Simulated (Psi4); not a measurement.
# C2H3S− (SMILES C=C[S-]) at CAM-B3LYP/6-31G(d) (spherical functions, sweep point 4)

Aim: the vertical ionisation energy of C2H3S− at CAM-B3LYP/6-31G* (spherical functions, sweep point 4), from 2 runs. 

Program for the calculation: Psi4 1.11.

## (1) The system as given

C2H3S−: 6 atoms, total charge -1, spin state singlet. SMILES: `C=C[S-]`. The coordinates come from a GFN2-xTB relaxation.

Bond lengths: C1–C2 1.339 Å, C2–S3 1.705 Å, C1–H4 1.079 Å, C1–H5 1.084 Å, C2–H6 1.095 Å. Angles: C1–C2–S3 127.1°, C1–C2–H6 118.2°, S3–C2–H6 114.7°, C2–C1–H4 121.5°, C2–C1–H5 121.8°, H4–C1–H5 116.7°.

## (2) A single-point energy at CAM-B3LYP/6-31G(d) (spherical functions, sweep point 4)

Contents of job.dat:

```
memory 1600 mb

molecule mol {
  -1 1
  C     -0.87065352     0.41893338    -1.01344122
  C      0.72246119    -0.12281330     0.87743763
  S      1.78169048    -3.03741349     1.74945175
  H     -1.64780339    -1.04222175    -2.20461119
  H     -1.43951777     2.34210766    -1.42649756
  H      1.45380410     1.44140750     2.01766058
  units bohr
  symmetry c1
}

set globals {
  basis                6-31G*
  reference            rks
  puream               true
  scf_type             pk
  dft_radial_points    99
  dft_spherical_points 590
}

energy("cam-b3lyp")
print_variables()
```

Run with:

```console
$ psi4 -n 1 job.dat job.out
```

job.out (excerpt; [...] marks lines left out):

```text
[...]
  Running in c1 symmetry.
[...]
  Nuclear repulsion =   85.287794536389598
[...]
  Multiplicity = 1
[...]
  Nalpha       = 16
  Nbeta        = 16
[...]
    Number of basis functions: 52
[...]
   @RKS iter   1:  -475.95166357820710   -4.16902e-01   1.04857e-02 DIIS/ADIIS
[...]
   @RKS iter   9:  -476.14368159268884   -9.48029e-09   2.62714e-07 DIIS
[...]
    Orbital Energies [Eh]
    ---------------------
    Doubly Occupied:
       1A    -88.636135     2A    -10.067194     3A    -10.027727
       4A     -7.713096     5A     -5.678865     6A     -5.672178
       7A     -5.670347     8A     -0.648513     9A     -0.518742
      10A     -0.400642    11A     -0.314045    12A     -0.256948
      13A     -0.170249    14A     -0.156070    15A     -0.031352
      16A     -0.020023
[...]
  @RKS Final Energy:  -476.14368159268884
   => Energetics <=
    Nuclear Repulsion Energy =             85.2877945363895975
    One-Electron Energy =                -831.3561165999603872
    Two-Electron Energy =                 298.3124874439239420
    DFT Exchange-Correlation Energy =     -28.3878469730419489
    Empirical Dispersion Energy =           0.0000000000000000
    VV10 Nonlocal Energy =                  0.0000000000000000
    Total Energy =                       -476.1436815926888357
[...]
 Multipole Moments:
 ------------------------------------------------------------------------------------
     Multipole            Electronic (a.u.)      Nuclear  (a.u.)        Total (a.u.)
 ------------------------------------------------------------------------------------
 L = 1.  Multiply by 2.5417464519 to convert [e a0] to [Debye]
 Dipole X            :          1.8332719           -2.1487903           -0.3155184
 Dipole Y            :         -2.7752903            3.6294855            0.8541952
 Dipole Z            :          1.8542439           -2.1172779           -0.2630340
 Magnitude           :                                                    0.9478334
[...]
```

Wall time 7.8 s (1 thread of Intel Xeon Platinum 8488C (Sapphire Rapids), shared host); peak memory 0.69 GiB.

## (3) Doublet neutral C2H3S

Contents of input.in:

```
memory 1600 MB

molecule {
  0 2
  C     -0.87065352     0.41893338    -1.01344122
  C      0.72246119    -0.12281330     0.87743763
  S      1.78169048    -3.03741349     1.74945175
  H     -1.64780339    -1.04222175    -2.20461119
  H     -1.43951777     2.34210766    -1.42649756
  H      1.45380410     1.44140750     2.01766058
  units bohr
  symmetry c1
}

set {
  basis 6-31G*
  reference uks
  puream true
  scf_type pk
  dft_radial_points 99
  dft_spherical_points 590
  maxiter 150
}

e_tot, wfn = energy('cam-b3lyp', return_wfn=True)
```

Run with:

```console
$ psi4 input.in input.out -n 1
```

input.out (excerpt; [...] marks lines left out):

```text
[...]
  Running in c1 symmetry.
[...]
  Nuclear repulsion =   85.287794536389598
[...]
  Multiplicity = 2
[...]
  Nalpha       = 16
  Nbeta        = 15
[...]
    Number of basis functions: 52
[...]
   @UKS iter   1:  -476.00094557746291   -4.66184e-01   7.16491e-03 ADIIS/DIIS
[...]
   @UKS iter  11:  -476.08531177309413   -4.77174e-08   6.24654e-07 DIIS
[...]
   @S^2 Observed:                7.861751725E-01
[...]
    Orbital Energies [Eh]
    ---------------------
    Alpha Occupied:
       1A    -88.934868     2A    -10.301611     3A    -10.292745
       4A     -8.011634     5A     -5.980778     6A     -5.974064
       7A     -5.964650     8A     -0.905065     9A     -0.790673
      10A     -0.642669    11A     -0.554990    12A     -0.500693
      13A     -0.423510    14A     -0.419223    15A     -0.313826
      16A     -0.298760
    Alpha Virtual:
      17A      0.040698    18A      0.128519    19A      0.154180
      20A      0.183074    21A      0.263845    22A      0.326238
      23A      0.361745    24A      0.411147    25A      0.451867
[...]
  @UKS Final Energy:  -476.08531177309413
   => Energetics <=
    Nuclear Repulsion Energy =             85.2877945363895975
    One-Electron Energy =                -823.1480928289345229
    Two-Electron Energy =                 289.9931954146983344
    DFT Exchange-Correlation Energy =     -28.2182088952475105
    Empirical Dispersion Energy =           0.0000000000000000
    VV10 Nonlocal Energy =                  0.0000000000000000
    Total Energy =                       -476.0853117730941335
[...]
 Multipole Moments:
 ------------------------------------------------------------------------------------
     Multipole            Electronic (a.u.)      Nuclear  (a.u.)        Total (a.u.)
 ------------------------------------------------------------------------------------
 L = 1.  Multiply by 2.5417464519 to convert [e a0] to [Debye]
 Dipole X            :          1.7329677           -2.1487903           -0.4158226
 Dipole Y            :         -2.8694474            3.6294855            0.7600381
 Dipole Z            :          1.7157689           -2.1172779           -0.4015090
 Magnitude           :                                                    0.9548695
[...]
```

It took 13 s on 1 thread of Intel Xeon Platinum 8488C (Sapphire Rapids), shared host; peak memory 0.69 GiB.

## (4) Outcome

Level: CAM-B3LYP/6-31G* (spherical functions, sweep point 4).

| quantity | value |
| --- | --- |
| singlet C2H3S−: total energy | -476.14368 Eh |
| singlet C2H3S−: HOMO energy | -0.54 eV |
| singlet C2H3S−: LUMO energy | 7.73 eV |
| singlet C2H3S−: HOMO–LUMO gap (to an unbound level, set by the basis) | 8.28 eV |
| doublet neutral C2H3S: total energy | -476.08531 Eh |
| doublet neutral C2H3S: dipole moment | 2.43 D |
| doublet neutral C2H3S: HOMO energy (highest over α and β) | -7.83 eV |
| doublet neutral C2H3S: LUMO energy (lowest over α and β) | -2.63 eV |
| doublet neutral C2H3S: ⟨S²⟩ | 0.786 |
| vertical detachment energy (to the doublet neutral) | 1.588 eV |

What this shows: Removing an electron at fixed nuclei costs 1.59 eV (153 kJ/mol). −ε(HOMO) before ionisation, 0.54 eV, is 1.04 eV below this ionisation energy.
